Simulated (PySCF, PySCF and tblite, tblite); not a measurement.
# C₄H₆O₂: conformers and averaged spectra, part 3 of 4

PySCF and tblite. Atoms count from 0. The steps go on from the part before.

### Step 18. Single-point energy, conformer 4: PBE0/def2-TZVP

Job settings and geometry (Å):

```
{"job": {"xc": "PBE0", "basis": "def2-TZVP", "kind": "sp"}, "charge": 0, "multiplicity": 1}
O     -2.798041     0.140321     0.112297
C     -1.634697     0.414467    -0.006808
C     -0.643181    -0.424885    -0.771030
C      0.679968    -0.606227    -0.041588
C      1.557388     0.615380    -0.039014
O      1.288110     1.646668    -0.594742
H     -1.212352     1.345193     0.452139
H     -0.451437     0.099990    -1.723756
H     -1.121601    -1.387084    -1.001744
H      0.541546    -0.929715     1.006474
H      1.274834    -1.416372    -0.501249
H      2.521470     0.500172     0.522182
```

Log:

```text
coarse grid: 10240 points
cycle   1  E = -306.0228716893  dE =  8.791e-01  |g| = 1.044e+00  |ddm| = 2.644e+00
cycle   2  E = -305.2326999365  dE =  7.902e-01  |g| = 2.272e+00  |ddm| = 6.474e+00
cycle   3  E = -306.2336360977  dE = -1.001e+00  |g| = 1.346e-01  |ddm| = 5.486e+00
cycle   4  E = -306.2366613496  dE = -3.025e-03  |g| = 8.202e-02  |ddm| = 1.899e-01
cycle   5  E = -306.2382350435  dE = -1.574e-03  |g| = 1.237e-02  |ddm| = 6.475e-02
cycle   6  E = -306.2382591879  dE = -2.414e-05  |g| = 6.256e-03  |ddm| = 1.168e-02
cycle   7  E = -306.2382656744  dE = -6.487e-06  |g| = 2.459e-03  |ddm| = 8.657e-03
final grid: 99480 points
cycle   8  E = -306.2296738703  dE = -2.145e-05  |g| = 1.536e-02  |ddm| = 5.239e-02
cycle   9  E = -306.2295340436  dE =  1.398e-04  |g| = 3.142e-02  |ddm| = 3.572e-02
cycle  10  E = -306.2297169229  dE = -1.829e-04  |g| = 1.411e-03  |ddm| = 2.754e-02
cycle  11  E = -306.2297173300  dE = -4.071e-07  |g| = 2.938e-04  |ddm| = 1.792e-03
cycle  12  E = -306.2297173506  dE = -2.060e-08  |g| = 5.843e-05  |ddm| = 2.927e-04
cycle  13  E = -306.2297173513  dE = -7.198e-10  |g| = 1.628e-05  |ddm| = 8.081e-05
converged SCF energy = -306.2297173513
```

Wall time 7 s (1 thread of Arm Neoverse V2, shared host); peak memory 0.91 GiB.

Key values: HOMO -7.46 eV, LUMO -1.08 eV; dipole 3.76 D.

### Step 19. Shieldings, conformer 5: PBE0/pcSseg-1

Job settings and geometry (Å):

```
{"job": {"xc": "PBE0", "basis": "pcSseg-1", "kind": "nmr", "pop": false}, "charge": 0, "multiplicity": 1}
O      1.429150     2.135422    -0.441171
C      1.215130     1.130350     0.177736
C      0.819783    -0.186717    -0.440151
C     -0.378535    -0.832675     0.253319
C     -1.666467    -0.088947     0.006231
O     -2.448865     0.223461     0.860584
H      1.306833     1.111450     1.297433
H      1.692908    -0.857563    -0.351641
H      0.640277    -0.022175    -1.514506
H     -0.516345    -1.854400    -0.143201
H     -0.232995    -0.919795     1.341762
H     -1.859675     0.160903    -1.072423
```

Log:

```text
coarse grid: 10240 points
cycle   1  E = -305.8064149512  dE =  8.784e-01  |g| = 1.030e+00  |ddm| = 2.988e+00
cycle   2  E = -305.0286743249  dE =  7.777e-01  |g| = 2.245e+00  |ddm| = 2.883e+00
cycle   3  E = -306.0145393313  dE = -9.859e-01  |g| = 1.345e-01  |ddm| = 2.229e+00
cycle   4  E = -306.0177579979  dE = -3.219e-03  |g| = 7.817e-02  |ddm| = 1.667e-01
cycle   5  E = -306.0192111610  dE = -1.453e-03  |g| = 1.141e-02  |ddm| = 6.507e-02
cycle   6  E = -306.0192355948  dE = -2.443e-05  |g| = 4.010e-03  |ddm| = 7.883e-03
cycle   7  E = -306.0192388472  dE = -3.252e-06  |g| = 1.072e-03  |ddm| = 4.748e-03
final grid: 99480 points
cycle   8  E = -306.0764118231  dE =  6.368e-06  |g| = 1.536e-02  |ddm| = 2.027e-02
cycle   9  E = -306.0762646344  dE =  1.472e-04  |g| = 3.188e-02  |ddm| = 2.996e-02
cycle  10  E = -306.0764559931  dE = -1.914e-04  |g| = 1.181e-03  |ddm| = 2.128e-02
cycle  11  E = -306.0764562985  dE = -3.054e-07  |g| = 1.929e-04  |ddm| = 1.006e-03
cycle  12  E = -306.0764563071  dE = -8.614e-09  |g| = 5.529e-05  |ddm| = 2.418e-04
cycle  13  E = -306.0764563077  dE = -6.128e-10  |g| = 2.188e-05  |ddm| = 5.576e-05
converged SCF energy = -306.0764563077

GIAO shielding tensors (ppm)
atom      isotropic    diamagn.    paramagn.     s11        s22        s33       span
  0 O     -391.748     396.847    -788.595  -1040.353   -472.872    337.981   1378.335
  1 C      -19.652     248.843    -268.495   -113.568    -31.490     86.101    199.669
  2 C      143.769     251.595    -107.825    123.284    133.738    174.286     51.002
  3 C      143.792     251.580    -107.788    123.212    133.881    174.283     51.071
  4 C      -19.708     248.836    -268.545   -113.735    -31.400     86.010    199.745
  5 O     -391.698     396.860    -788.557  -1040.002   -473.077    337.986   1377.988
  6 H       21.704      28.359      -6.655     19.566     20.630     24.916      5.350
  7 H       28.956      29.652      -0.696     25.844     27.622     33.401      7.556
  8 H       28.654      31.109      -2.455     25.829     28.062     32.071      6.242
  9 H       28.956      29.652      -0.696     25.841     27.618     33.407      7.566
 10 H       28.654      31.094      -2.440     25.836     28.045     32.081      6.245
 11 H       21.702      28.348      -6.647     19.569     20.621     24.915      5.346
```

Wall time 6.9 s (1 thread of Arm Neoverse V2, shared host); peak memory 0.67 GiB.

This run: HOMO -7.61 eV, LUMO -1.19 eV; dipole 3.72 D.

### Step 20. Single-point energy, conformer 5: PBE0/def2-TZVP

Changed since step 19:

```diff
@@ -1,2 +1,2 @@
-{"job": {"xc": "PBE0", "basis": "pcSseg-1", "kind": "nmr", "pop": false}, "charge": 0, "multiplicity": 1}
+{"job": {"xc": "PBE0", "basis": "def2-TZVP", "kind": "sp"}, "charge": 0, "multiplicity": 1}
 O      1.429150     2.135422    -0.441171
```

Log:

```text
coarse grid: 10240 points
cycle   1  E = -306.0173248727  dE =  8.739e-01  |g| = 1.048e+00  |ddm| = 2.614e+00
cycle   2  E = -305.1812741937  dE =  8.361e-01  |g| = 2.324e+00  |ddm| = 4.895e+00
cycle   3  E = -306.2299697254  dE = -1.049e+00  |g| = 1.426e-01  |ddm| = 4.025e+00
cycle   4  E = -306.2334284871  dE = -3.459e-03  |g| = 8.536e-02  |ddm| = 1.935e-01
cycle   5  E = -306.2351533044  dE = -1.725e-03  |g| = 1.151e-02  |ddm| = 5.893e-02
cycle   6  E = -306.2351777125  dE = -2.441e-05  |g| = 4.044e-03  |ddm| = 7.726e-03
cycle   7  E = -306.2351810535  dE = -3.341e-06  |g| = 1.136e-03  |ddm| = 7.116e-03
final grid: 99480 points
cycle   8  E = -306.2269190110  dE = -2.399e-05  |g| = 1.430e-02  |ddm| = 4.830e-02
cycle   9  E = -306.2267918075  dE =  1.272e-04  |g| = 2.972e-02  |ddm| = 2.705e-02
cycle  10  E = -306.2269565267  dE = -1.647e-04  |g| = 1.342e-03  |ddm| = 2.114e-02
cycle  11  E = -306.2269568890  dE = -3.623e-07  |g| = 2.853e-04  |ddm| = 1.765e-03
cycle  12  E = -306.2269569085  dE = -1.950e-08  |g| = 6.968e-05  |ddm| = 2.731e-04
cycle  13  E = -306.2269569094  dE = -8.993e-10  |g| = 3.119e-05  |ddm| = 7.899e-05
converged SCF energy = -306.2269569094
```

Run time: 7.1 s. Hardware: 1 thread of Arm Neoverse V2, shared host; peak memory 0.91 GiB.

Key values: HOMO -7.62 eV, LUMO -1.23 eV; dipole 3.75 D.

### Step 21. Shieldings, conformer 6: PBE0/pcSseg-1

Job settings and geometry (Å):

```
{"job": {"xc": "PBE0", "basis": "pcSseg-1", "kind": "nmr", "pop": false}, "charge": 0, "multiplicity": 1}
O      2.723783    -0.812552     0.722427
C      1.921882    -0.032005     0.289782
C      0.505581     0.102476     0.782871
C     -0.506024    -0.102593    -0.347925
C     -1.921433     0.030399     0.147879
O     -2.716499     0.828505    -0.264519
H      2.190928     0.665758    -0.548218
H      0.389307     1.121321     1.194998
H      0.357941    -0.618201     1.601753
H     -0.359414     0.621355    -1.164152
H     -0.388448    -1.120183    -0.762505
H     -2.196407    -0.684964     0.968437
```

Log:

```text
coarse grid: 10240 points
cycle   1  E = -305.8105519817  dE =  8.763e-01  |g| = 1.024e+00  |ddm| = 3.000e+00
cycle   2  E = -305.0512104802  dE =  7.593e-01  |g| = 2.221e+00  |ddm| = 2.890e+00
cycle   3  E = -306.0158453269  dE = -9.646e-01  |g| = 1.309e-01  |ddm| = 2.235e+00
cycle   4  E = -306.0188461742  dE = -3.001e-03  |g| = 7.797e-02  |ddm| = 1.646e-01
cycle   5  E = -306.0202952869  dE = -1.449e-03  |g| = 1.145e-02  |ddm| = 6.557e-02
cycle   6  E = -306.0203208321  dE = -2.555e-05  |g| = 3.699e-03  |ddm| = 7.946e-03
cycle   7  E = -306.0203235641  dE = -2.732e-06  |g| = 9.267e-04  |ddm| = 4.400e-03
final grid: 99480 points
cycle   8  E = -306.0768910332  dE =  4.341e-06  |g| = 1.516e-02  |ddm| = 1.920e-02
cycle   9  E = -306.0767499130  dE =  1.411e-04  |g| = 3.124e-02  |ddm| = 3.008e-02
cycle  10  E = -306.0769343505  dE = -1.844e-04  |g| = 1.263e-03  |ddm| = 2.139e-02
cycle  11  E = -306.0769346991  dE = -3.486e-07  |g| = 1.971e-04  |ddm| = 1.064e-03
cycle  12  E = -306.0769347080  dE = -8.885e-09  |g| = 6.354e-05  |ddm| = 2.562e-04
cycle  13  E = -306.0769347088  dE = -8.941e-10  |g| = 1.623e-05  |ddm| = 5.697e-05
converged SCF energy = -306.0769347088

GIAO shielding tensors (ppm)
atom      isotropic    diamagn.    paramagn.     s11        s22        s33       span
  0 O     -384.133     395.445    -779.578  -1021.315   -466.688    335.603   1356.918
  1 C      -17.649     247.753    -265.403   -114.009    -28.669     89.729    203.738
  2 C      143.953     252.009    -108.056    124.795    134.259    172.804     48.010
  3 C      143.907     252.272    -108.365    124.809    133.969    172.942     48.134
  4 C      -17.615     247.425    -265.040   -114.134    -28.763     90.053    204.187
  5 O     -384.334     396.211    -780.544  -1021.760   -466.690    335.448   1357.208
  6 H       21.550      27.708      -6.157     19.844     19.955     24.853      5.009
  7 H       29.230      30.433      -1.203     26.031     28.320     33.339      7.308
  8 H       28.895      31.168      -2.273     26.484     27.750     32.452      5.968
  9 H       28.890      31.707      -2.817     26.519     27.689     32.461      5.942
 10 H       29.219      30.970      -1.751     26.052     28.288     33.316      7.264
 11 H       21.548      27.339      -5.791     19.836     19.960     24.848      5.012
```

It took 6.8 s on 1 thread of Arm Neoverse V2, shared host; peak memory 0.67 GiB.

Key values: HOMO -7.61 eV, LUMO -1.09 eV; dipole 0.05 D.

### Step 22. Single-point energy, conformer 6: PBE0/def2-TZVP

Changed since step 21:

```diff
@@ -1,2 +1,2 @@
-{"job": {"xc": "PBE0", "basis": "pcSseg-1", "kind": "nmr", "pop": false}, "charge": 0, "multiplicity": 1}
+{"job": {"xc": "PBE0", "basis": "def2-TZVP", "kind": "sp"}, "charge": 0, "multiplicity": 1}
 O      2.723783    -0.812552     0.722427
```

Log:

```text
coarse grid: 10240 points
cycle   1  E = -306.0210413400  dE =  8.718e-01  |g| = 1.042e+00  |ddm| = 2.610e+00
cycle   2  E = -305.2041134729  dE =  8.169e-01  |g| = 2.300e+00  |ddm| = 4.819e+00
cycle   3  E = -306.2309670052  dE = -1.027e+00  |g| = 1.385e-01  |ddm| = 3.939e+00
cycle   4  E = -306.2341721365  dE = -3.205e-03  |g| = 8.490e-02  |ddm| = 1.898e-01
cycle   5  E = -306.2358791558  dE = -1.707e-03  |g| = 1.177e-02  |ddm| = 6.057e-02
cycle   6  E = -306.2359056819  dE = -2.653e-05  |g| = 3.838e-03  |ddm| = 8.101e-03
cycle   7  E = -306.2359086944  dE = -3.013e-06  |g| = 9.431e-04  |ddm| = 7.126e-03
final grid: 99480 points
cycle   8  E = -306.2277030776  dE = -2.678e-05  |g| = 1.416e-02  |ddm| = 4.700e-02
cycle   9  E = -306.2275810394  dE =  1.220e-04  |g| = 2.915e-02  |ddm| = 2.607e-02
cycle  10  E = -306.2277399832  dE = -1.589e-04  |g| = 1.434e-03  |ddm| = 2.047e-02
cycle  11  E = -306.2277403988  dE = -4.157e-07  |g| = 2.820e-04  |ddm| = 2.036e-03
cycle  12  E = -306.2277404178  dE = -1.894e-08  |g| = 7.765e-05  |ddm| = 2.473e-04
cycle  13  E = -306.2277404191  dE = -1.340e-09  |g| = 1.940e-05  |ddm| = 7.989e-05
cycle  14  E = -306.2277404192  dE = -6.378e-11  |g| = 1.107e-05  |ddm| = 2.193e-05
converged SCF energy = -306.2277404192
```

It took 7.5 s on 1 thread of Arm Neoverse V2, shared host; peak memory 0.9 GiB.

In short: HOMO -7.62 eV, LUMO -1.15 eV; dipole 0.05 D.

### Step 23. Couplings, conformer 1: B3LYP/pcSseg-1+pcJ-1

Job settings and geometry (Å):

```
{"job": {"xc": "B3LYP", "basis": {"default": "pcSseg-1", "H": "pcJ-1"}, "nuclei": ["H", "F", "P", "Si", "B"], "kind": "j"}, "charge": 0, "multiplicity": 1}
O     -2.175050     1.122077     0.215532
C     -1.785045     0.363242    -0.631255
C     -0.519329    -0.437878    -0.540689
C      0.180705    -0.327543     0.796038
C      1.630744    -0.711889     0.756290
O      2.240003    -0.975749    -0.245772
H     -2.363382     0.221057    -1.580912
H      0.149076    -0.097501    -1.353216
H     -0.748063    -1.484746    -0.806135
H      0.121563     0.709287     1.175792
H     -0.318595    -0.925453     1.578185
H      2.140631    -0.722887     1.754302
```

Log:

```text
coarse grid: 10240 points
cycle   1  E = -306.1462808219  dE =  8.697e-01  |g| = 1.102e+00  |ddm| = 2.777e+00
cycle   2  E = -305.1773201257  dE =  9.690e-01  |g| = 2.460e+00  |ddm| = 3.816e+00
cycle   3  E = -306.3753323958  dE = -1.198e+00  |g| = 1.571e-01  |ddm| = 3.084e+00
cycle   4  E = -306.3794476166  dE = -4.115e-03  |g| = 9.669e-02  |ddm| = 2.050e-01
cycle   5  E = -306.3816950374  dE = -2.247e-03  |g| = 1.410e-02  |ddm| = 8.404e-02
cycle   6  E = -306.3817358821  dE = -4.084e-05  |g| = 4.277e-03  |ddm| = 1.116e-02
cycle   7  E = -306.3817395956  dE = -3.713e-06  |g| = 1.094e-03  |ddm| = 5.143e-03
final grid: 99480 points
cycle   8  E = -306.4493673300  dE = -2.285e-05  |g| = 6.965e-03  |ddm| = 1.769e-02
cycle   9  E = -306.4493377806  dE =  2.955e-05  |g| = 1.429e-02  |ddm| = 1.463e-02
cycle  10  E = -306.4493767331  dE = -3.895e-05  |g| = 1.299e-03  |ddm| = 1.102e-02
cycle  11  E = -306.4493770880  dE = -3.548e-07  |g| = 1.456e-04  |ddm| = 1.202e-03
cycle  12  E = -306.4493770920  dE = -4.038e-09  |g| = 7.343e-05  |ddm| = 2.006e-04
cycle  13  E = -306.4493770933  dE = -1.254e-09  |g| = 1.085e-05  |ddm| = 6.335e-05
cycle  14  E = -306.4493770933  dE = -1.410e-11  |g| = 7.173e-06  |ddm| = 1.179e-05
converged SCF energy = -306.4493770933

Indirect spin-spin couplings (Hz)
  i      j    bonds     total        FC       PSO       DSO        SD
  6 H    7 H    3      0.041     0.101     0.353    -0.413         -
  6 H    8 H    3      0.800     0.841     0.130    -0.171         -
  6 H    9 H    4     -0.607    -0.279     1.369    -1.698         -
  6 H   10 H    4     -0.671    -0.428     1.221    -1.464         -
  6 H   11 H    5      0.781     0.954     1.069    -1.242         -
  7 H    8 H    2    -24.501   -24.609     1.652    -1.543         -
  7 H    9 H    3      1.163     1.291     0.701    -0.829         -
  7 H   10 H    3     12.709    13.067     2.280    -2.639         -
  7 H   11 H    4     -0.608    -0.279     1.369    -1.698         -
  8 H    9 H    3     12.710    13.069     2.280    -2.639         -
  8 H   10 H    3      6.526     6.561     0.053    -0.088         -
  8 H   11 H    4     -0.671    -0.428     1.221    -1.464         -
  9 H   10 H    2    -24.504   -24.613     1.651    -1.543         -
  9 H   11 H    3      0.046     0.106     0.352    -0.412         -
 10 H   11 H    3      0.798     0.839     0.131    -0.172         -
```

Run time: 9.5 s. Hardware: 1 thread of Arm Neoverse V2, shared host; peak memory 0.81 GiB.

In short: HOMO -7.46 eV, LUMO -1.09 eV; dipole 1.19 D.

### Step 24. Couplings, conformer 2: B3LYP/pcSseg-1+pcJ-1

Job settings and geometry (Å):

```
{"job": {"xc": "B3LYP", "basis": {"default": "pcSseg-1", "H": "pcJ-1"}, "nuclei": ["H", "F", "P", "Si", "B"], "kind": "j"}, "charge": 0, "multiplicity": 1}
O     -1.040723    -0.528787     1.713949
C     -1.479324    -0.550412     0.595935
C     -0.691082    -0.173786    -0.629348
C      0.763880     0.102224    -0.321163
C      1.538716    -1.151860    -0.018055
O      1.099783    -2.263335    -0.141764
H     -2.542363    -0.846707     0.401545
H     -1.189846     0.701380    -1.082302
H     -0.796291    -0.994492    -1.358978
H      1.274075     0.602712    -1.163464
H      0.869418     0.779434     0.542988
H      2.592990    -0.984766     0.323205
```

Log:

```text
coarse grid: 10240 points
cycle   1  E = -306.1433903451  dE =  8.718e-01  |g| = 1.101e+00  |ddm| = 2.768e+00
cycle   2  E = -305.1409969463  dE =  1.002e+00  |g| = 2.486e+00  |ddm| = 4.026e+00
cycle   3  E = -306.3735250385  dE = -1.233e+00  |g| = 1.575e-01  |ddm| = 3.318e+00
cycle   4  E = -306.3774678161  dE = -3.943e-03  |g| = 1.009e-01  |ddm| = 2.083e-01
cycle   5  E = -306.3799072228  dE = -2.439e-03  |g| = 1.365e-02  |ddm| = 8.730e-02
cycle   6  E = -306.3799451979  dE = -3.798e-05  |g| = 3.811e-03  |ddm| = 1.083e-02
cycle   7  E = -306.3799479934  dE = -2.795e-06  |g| = 1.352e-03  |ddm| = 5.119e-03
final grid: 99480 points
cycle   8  E = -306.4494825296  dE = -2.124e-05  |g| = 7.646e-03  |ddm| = 2.651e-02
cycle   9  E = -306.4494460555  dE =  3.647e-05  |g| = 1.590e-02  |ddm| = 1.644e-02
cycle  10  E = -306.4494936653  dE = -4.761e-05  |g| = 1.270e-03  |ddm| = 1.195e-02
cycle  11  E = -306.4494940186  dE = -3.532e-07  |g| = 1.427e-04  |ddm| = 1.312e-03
cycle  12  E = -306.4494940222  dE = -3.620e-09  |g| = 7.929e-05  |ddm| = 2.430e-04
cycle  13  E = -306.4494940233  dE = -1.125e-09  |g| = 3.362e-05  |ddm| = 8.170e-05
cycle  14  E = -306.4494940235  dE = -1.763e-10  |g| = 1.228e-05  |ddm| = 3.084e-05
converged SCF energy = -306.4494940235

Indirect spin-spin couplings (Hz)
  i      j    bonds     total        FC       PSO       DSO        SD
  6 H    7 H    3      0.018     0.092     0.380    -0.455         -
  6 H    8 H    3      0.778     0.799     0.102    -0.122         -
  6 H    9 H    4      0.650     0.868     1.488    -1.706         -
  6 H   10 H    4     -0.797    -0.474     1.364    -1.686         -
  6 H   11 H    5     -0.178     0.082     1.269    -1.528         -
  7 H    8 H    2    -22.121   -22.172     1.913    -1.861         -
  7 H    9 H    3      5.970     6.014     0.051    -0.095         -
  7 H   10 H    3      1.548     1.677     0.588    -0.717         -
  7 H   11 H    4      0.729     0.948     1.490    -1.709         -
  8 H    9 H    3      1.585     1.713     0.581    -0.709         -
  8 H   10 H    3     13.966    14.317     2.337    -2.688         -
  8 H   11 H    4     -0.793    -0.468     1.375    -1.700         -
  9 H   10 H    2    -22.043   -22.094     1.913    -1.862         -
  9 H   11 H    3     -0.053     0.026     0.412    -0.491         -
 10 H   11 H    3      0.881     0.897     0.071    -0.087         -
```

Run time: 9.6 s. Hardware: 1 thread of Arm Neoverse V2, shared host; peak memory 0.81 GiB.

This run: HOMO -7.35 eV, LUMO -0.94 eV; dipole 3.64 D.

### Step 25. Couplings, conformer 3: B3LYP/pcSseg-1+pcJ-1

Job settings and geometry (Å):

```
{"job": {"xc": "B3LYP", "basis": {"default": "pcSseg-1", "H": "pcJ-1"}, "nuclei": ["H", "F", "P", "Si", "B"], "kind": "j"}, "charge": 0, "multiplicity": 1}
O     -2.111109     0.833060    -1.321190
C     -1.907220    -0.002508    -0.483300
C     -0.581307    -0.222614     0.193115
C      0.542256     0.625268    -0.380058
C      1.755658     0.637467     0.505045
O      2.871466     0.372304     0.151456
H     -2.728535    -0.682868    -0.135559
H     -0.348929    -1.301800     0.149300
H     -0.741166    -0.014497     1.269595
H      0.836554     0.288810    -1.384490
H      0.180250     1.664850    -0.477697
H      1.546796     0.927321     1.572499
```

Log:

```text
coarse grid: 10240 points
cycle   1  E = -306.1366297753  dE =  8.677e-01  |g| = 1.110e+00  |ddm| = 2.769e+00
cycle   2  E = -305.0563959606  dE =  1.080e+00  |g| = 2.563e+00  |ddm| = 3.941e+00
cycle   3  E = -306.3701333891  dE = -1.314e+00  |g| = 1.665e-01  |ddm| = 3.238e+00
cycle   4  E = -306.3745828903  dE = -4.450e-03  |g| = 1.072e-01  |ddm| = 2.195e-01
cycle   5  E = -306.3773258175  dE = -2.743e-03  |g| = 1.682e-02  |ddm| = 8.996e-02
cycle   6  E = -306.3773723055  dE = -4.649e-05  |g| = 9.185e-03  |ddm| = 1.665e-02
cycle   7  E = -306.3773864248  dE = -1.412e-05  |g| = 3.001e-03  |ddm| = 7.805e-03
cycle   8  E = -306.3773880454  dE = -1.621e-06  |g| = 7.742e-04  |ddm| = 3.147e-03
final grid: 99480 points
cycle   9  E = -306.4460507777  dE = -2.216e-05  |g| = 6.667e-03  |ddm| = 1.577e-02
cycle  10  E = -306.4460226982  dE =  2.808e-05  |g| = 1.380e-02  |ddm| = 1.391e-02
cycle  11  E = -306.4460594257  dE = -3.673e-05  |g| = 1.372e-03  |ddm| = 1.043e-02
cycle  12  E = -306.4460598174  dE = -3.917e-07  |g| = 1.572e-04  |ddm| = 1.255e-03
cycle  13  E = -306.4460598224  dE = -4.976e-09  |g| = 7.533e-05  |ddm| = 2.372e-04
cycle  14  E = -306.4460598237  dE = -1.308e-09  |g| = 1.218e-05  |ddm| = 6.162e-05
cycle  15  E = -306.4460598237  dE = -2.512e-11  |g| = 6.911e-06  |ddm| = 1.232e-05
converged SCF energy = -306.4460598237

Indirect spin-spin couplings (Hz)
  i      j    bonds     total        FC       PSO       DSO        SD
  6 H    7 H    3      0.680     0.723     0.156    -0.199         -
  6 H    8 H    3      0.125     0.194     0.351    -0.420         -
  6 H    9 H    4     -0.707    -0.460     1.203    -1.450         -
  6 H   10 H    4     -0.464    -0.152     1.350    -1.662         -
  6 H   11 H    5     -0.200    -0.116     0.684    -0.768         -
  7 H    8 H    2    -22.978   -23.047     1.820    -1.751         -
  7 H    9 H    3      6.200     6.240     0.121    -0.160         -
  7 H   10 H    3     15.084    15.440     2.329    -2.685         -
  7 H   11 H    4     -0.234    -0.145     0.484    -0.573         -
  8 H    9 H    3     14.082    14.438     2.315    -2.671         -
  8 H   10 H    3      1.849     1.928     0.540    -0.618         -
  9 H   10 H    2    -16.431   -16.469     1.810    -1.771         -
  9 H   11 H    3      7.538     7.998     2.299    -2.759         -
 10 H   11 H    3      0.189     0.249     0.419    -0.478         -
```

It took 9.4 s on 1 thread of Arm Neoverse V2, shared host; peak memory 0.81 GiB.

In short: HOMO -7.33 eV, LUMO -1.25 eV; dipole 3.10 D.

[end of part 3 of 4]
